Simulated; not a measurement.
Input (CCSD(T)/STO-3G) for NO⁻ as a closed-shell singlet, an excited state (the anion's ground state is a triplet, as in O₂):

Input:
```yaml
crystal:
  periodic: [false, false, false]
  atoms:
    - {symbol: N, position_ang: [-0.00000000, -0.00000000, -0.67156643]}
    - {symbol: O, position_ang: [0.00000000, 0.00000000, 0.58762062]}
basis:
  gaussian:
    orbitals: STO-3G
total_charge: -1
magnetization: {spin_polarized: false}
correlation: {method: ccsd_t, electrons: outside_noble_gas}
```

Output:

```
WARN dft: RAYON_NUM_THREADS=1 ignored (pool sized by the plan → 1); use --threads N
Functional definition: HF
integrals: 0.00 GiB planned
136 factors; integrals over basis functions are off by at most 9.1e-6 eV
mean field: 0.04 GiB planned
mean field evaluation 1: about -3462.3462 eV, gradient 1.0e1 eV
mean field evaluation 2: about -3462.4218 eV, gradient 1.0e1 eV
mean field evaluation 4: about -3462.7477 eV, gradient 9.8e-1 eV
mean field evaluation 8: about -3462.7576 eV, gradient 1.4e-2 eV
mean field evaluation 16: about -3462.6730 eV, gradient 5.4e-1 eV
mean field evaluation 32: about -3462.7774 eV, gradient 8.9e-2 eV
mean field -3462.75758862 eV, -127.2539942406 hartree, gradient 1.3e-6 eV, S^2 0.000000; 2 other end points of the search recorded, 0 dependent functions left out; unrestricted orbitals would lower it
mean field evaluation 64: about -3462.7576 eV, gradient 1.4e-6 eV
unrestricted determinant -3464.23658887 eV, -127.3083464972 hartree, S^2 1.0000
2 core orbitals not correlated
reference -3462.75758862 eV, -127.2539942406 hartree; 6, 6 occupied and 2, 2 virtual orbitals, 136 factors
second order -2.44854120 eV of doubles, -0.00000000 eV of singles
coupled cluster: 0.03 GiB planned
cycle   1  -2.67607377 eV  change   -2.3e-1 eV  update   7.9e-2
cycle   2  -2.85123459 eV  change   -1.8e-1 eV  update   3.2e-2
cycle   3  -2.91473178 eV  change   -6.3e-2 eV  update   1.7e-2
cycle   4  -2.92254954 eV  change   -7.8e-3 eV  update   9.3e-3
cycle   5  -2.93692515 eV  change   -1.4e-2 eV  update   8.5e-3
cycle   6  -2.96968012 eV  change   -3.3e-2 eV  update   7.3e-3
cycle   7  -2.99052134 eV  change   -2.1e-2 eV  update   2.4e-3
cycle   8  -2.98580788 eV  change    4.7e-3 eV  update   6.6e-4
cycle   9  -2.98724315 eV  change   -1.4e-3 eV  update   2.3e-4
cycle  10  -2.98676825 eV  change    4.7e-4 eV  update   7.1e-5
cycle  11  -2.98699595 eV  change   -2.3e-4 eV  update   2.6e-5
cycle  12  -2.98695713 eV  change    3.9e-5 eV  update   4.8e-6
cycle  13  -2.98696506 eV  change   -7.9e-6 eV  update   1.0e-6
coupled cluster: 0.03 GiB planned
perturbative correction -0.15346630 eV, -0.0056397824 hartree
WARN: the results are in doubt because among natural orbitals full CI differs from the method by -0.166 eV
Total energy: -3465.89801998 eV, -127.3694029641 hartree
In doubt: among natural orbitals full CI differs from the method by -0.166 eV
```
